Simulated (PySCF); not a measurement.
# FCI/ccECP-cc-pVDZ (core potential) run of BH (SMILES [BH])

What is the energy change on altering one bond length of BH at FCI/ccECP-cc-pVDZ (core potential)? 

The results are computed with PySCF 2.14.0.

12 further runs of the same task are left out: 12 set aside as unsound or not needed.

## Step 1: The molecule

BH: 2 atoms, total charge 0, spin state singlet. SMILES: `[BH]`. Geometry: the measured bond length.

Bond lengths: B1–H2 1.232 Å.

## Step 2: A single-point energy at FCI/ccECP-cc-pVDZ (core potential)

Input file run.py:

```python
# borane(1)
from pyscf import gto, scf, mcscf
from pyscf import fci

mol = gto.M(
    atom=[
    ('B', (0.000000, 0.000000, 0.000000)),
    ('H', (0.000000, 0.000000, 1.232400)),
],
    ecp='ccecp',
    verbose=4,
    basis='ccecp-cc-pvdz',
    spin=0,
    max_memory=1860,
    charge=0,
)

myscf = scf.RHF(mol)
myscf.conv_tol = 1e-10
myscf.kernel()
if not myscf.converged:
    myscf = myscf.newton().run(myscf.mo_coeff, myscf.mo_occ)

cas = mcscf.CASCI(myscf, myscf.mo_coeff.shape[-1] - 0, (mol.nelec[0] - 0, mol.nelec[1] - 0))  # full CI above the frozen core
cas.fcisolver = fci.direct_spin0.FCI(mol)  # even spin states alone
cas.kernel()
print('<S^2> = %.4f' % cas.fcisolver.spin_square(cas.ci, cas.ncas, cas.nelecas)[0])
e_final = cas.e_tot
print(f'total energy: {e_final:.8f} hartree')
```

Launch:

```bash
$ OMP_NUM_THREADS=1 python run.py
```

What it wrote:

```text
PySCF version 2.14.0

[INPUT] num. atoms = 2
[INPUT] num. electrons = 4
[INPUT] charge = 0
[INPUT] spin (= nelec alpha-beta = 2S) = 0
[INPUT] symmetry False subgroup None
[INPUT] Mole.unit = angstrom
[INPUT] Symbol           X                Y                Z      unit          X                Y                Z       unit  Magmom
[INPUT]  1 B      0.000000000000   0.000000000000   0.000000000000 AA    0.000000000000   0.000000000000   0.000000000000 Bohr   0.0
[INPUT]  2 H      0.000000000000   0.000000000000   1.232400000000 AA    0.000000000000   0.000000000000   2.328898475914 Bohr   0.0

nuclear repulsion = 1.28816263612463
number of shells = 8
number of NR pGTOs = 57
number of NR cGTOs = 18
basis = ccecp-cc-pvdz
ecp = ccecp

******** <class 'pyscf.scf.hf.RHF'> ********
method = RHF
initial guess = minao
damping factor = 0
level_shift factor = 0
DIIS = <class 'pyscf.scf.diis.CDIIS'>
diis_start_cycle = 1
diis_space = 8
diis_damp = 0
SCF conv_tol = 1e-10
SCF conv_tol_grad = None
SCF max_cycles = 50
direct_scf = True
direct_scf_tol = 1e-13
Set gradient conv threshold to 1e-05
Initial guess from minao.
init E= -2.8992303121126
  HOMO = -0.188536185066477  LUMO = -0.00920539406121531  gap/eV = 4.87984
cycle= 1 E= -3.12702984202739  delta_E= -0.228  |g|= 0.142  |ddm|= 1.65
  HOMO = -0.361881970741903  LUMO = 0.0328658501623141  gap/eV = 10.74164
cycle= 2 E= -3.13833489614238  delta_E= -0.0113  |g|= 0.0326  |ddm|= 0.445
  HOMO = -0.343803835823301  LUMO = 0.0546696024857479  gap/eV = 10.84301
cycle= 3 E= -3.13909887491251  delta_E= -0.000764  |g|= 0.00723  |ddm|= 0.154
  HOMO = -0.345421904934007  LUMO = 0.0530898552042232  gap/eV = 10.84406
cycle= 4 E= -3.13914609923056  delta_E= -4.72e-05  |g|= 0.000648  |ddm|= 0.0516
  HOMO = -0.345333885962679  LUMO = 0.0531279599306978  gap/eV = 10.84270
cycle= 5 E= -3.13914652610641  delta_E= -4.27e-07  |g|= 5.28e-05  |ddm|= 0.00513
  HOMO = -0.345326990249381  LUMO = 0.0531356498628486  gap/eV = 10.84272
cycle= 6 E= -3.13914652897291  delta_E= -2.87e-09  |g|= 5.92e-06  |ddm|= 0.000467
  HOMO = -0.345328593935154  LUMO = 0.0531352670026163  gap/eV = 10.84275
cycle= 7 E= -3.13914652900843  delta_E= -3.55e-11  |g|= 4.14e-07  |ddm|= 7.16e-05
  HOMO = -0.345328374027495  LUMO = 0.0531353584899729  gap/eV = 10.84275
Extra cycle  E= -3.13914652900856  delta_E= -1.37e-13  |g|= 1.16e-07  |ddm|= 2.86e-06
converged SCF energy = -3.13914652900856

******** <class 'pyscf.mcscf.casci.CASCI'> ********
CAS (2e+2e, 18o), ncore = 0, nvir = 0
natorb = False
canonicalization = True
sorting_mo_energy = False
******** <class 'pyscf.fci.direct_spin0.FCISolver'> ********
max. cycles = 100
conv_tol = 1e-10
davidson only = False
linear dependence = 1e-14
level shift = 0.001
max iter space = 12
nroots = 1
pspace_size = 400
spin = None
Density matrix diagonal elements [1.94272606e+00 1.86677766e+00 5.44732509e-02 5.44732509e-02
 6.19709639e-03 1.45634677e-02 1.04887112e-02 1.04887112e-02
 7.73388221e-03 7.27546442e-03 8.92574689e-03 8.92574689e-03
 2.22376223e-04 2.22376226e-04 3.40616047e-03 1.17214324e-03
 1.17214324e-03 7.55744580e-04]
CASCI converged
CASCI E = -3.22966480110325  E(CI) = -4.51782743722788  S^2 = 0.0000000
<S^2> = 0.0000
total energy: -3.22966480 hartree
```

It took 1.4 s on 1 thread of Arm Neoverse V2, shared host; peak memory 0.12 GiB.

## Step 3: The distorted shape at the same level

Input file run.py:

```python
from pyscf import gto, scf, mcscf
from pyscf import fci

mol = gto.Mole()
mol.atom = [
    ('B', (0.000000, 0.000000, -0.246500)),
    ('H', (0.000000, 0.000000, 1.232400)),
]
mol.max_memory = 1860
mol.ecp = 'ccecp'
mol.basis = 'ccecp-cc-pvdz'
mol.verbose = 3
mol.build()

myscf = scf.RHF(mol)
myscf.conv_tol = 1e-10
myscf.kernel()
if not myscf.converged:
    myscf = myscf.newton().run(myscf.mo_coeff, myscf.mo_occ)

cas = mcscf.CASCI(myscf, myscf.mo_coeff.shape[-1] - 0, (mol.nelec[0] - 0, mol.nelec[1] - 0))  # full CI above the frozen core
cas.fcisolver = fci.direct_spin0.FCI(mol)  # even spin states alone
cas.kernel()
print('<S^2> = %.4f' % cas.fcisolver.spin_square(cas.ci, cas.ncas, cas.nelecas)[0])
e_tot = cas.e_tot
print('E = %.10f Eh' % e_tot)
```

Launch:

```bash
$ OMP_NUM_THREADS=1 python run.py
```

What it wrote:

```text
converged SCF energy = -3.12268734376269
CASCI E = -3.21763888105168  E(CI) = -4.29109322736313  S^2 = 0.0000000
<S^2> = 0.0000
E = -3.2176388811 Eh
```

Run time: 1.4 s. Hardware: 1 thread of Arm Neoverse V2, shared host; peak memory 0.12 GiB.

## Step 4: What came out

At FCI/ccECP-cc-pVDZ (core potential):

| quantity | value |
| --- | --- |
| first shape: total energy | -3.22966 Eh |
| first shape: dipole moment (Hartree–Fock density) | 1.84 D |
| first shape: HOMO energy (Hartree–Fock orbitals) | -9.40 eV |
| first shape: LUMO energy (Hartree–Fock orbitals) | 1.45 eV |
| first shape: HOMO–LUMO gap (Hartree–Fock orbitals) | 10.84 eV |
| first shape: correlation energy | -90.5 mEh |
| distorted shape: total energy | -3.21764 Eh |
| distorted shape: dipole moment (Hartree–Fock density) | 0.99 D |
| distorted shape: HOMO energy (Hartree–Fock orbitals) | -9.56 eV |
| distorted shape: LUMO energy (Hartree–Fock orbitals) | 1.26 eV |
| distorted shape: HOMO–LUMO gap (Hartree–Fock orbitals) | 10.82 eV |
| distorted shape: correlation energy | -95.0 mEh |
| energy change with the B1–H2 bond stretched from 1.232 to 1.479 Å | 0.327 eV |

With the B1–H2 bond stretched from 1.232 to 1.479 Å the energy rises by 0.33 eV (31.6 kJ/mol). The first shape isn't relaxed at this level, so the change isn't measured from a minimum.
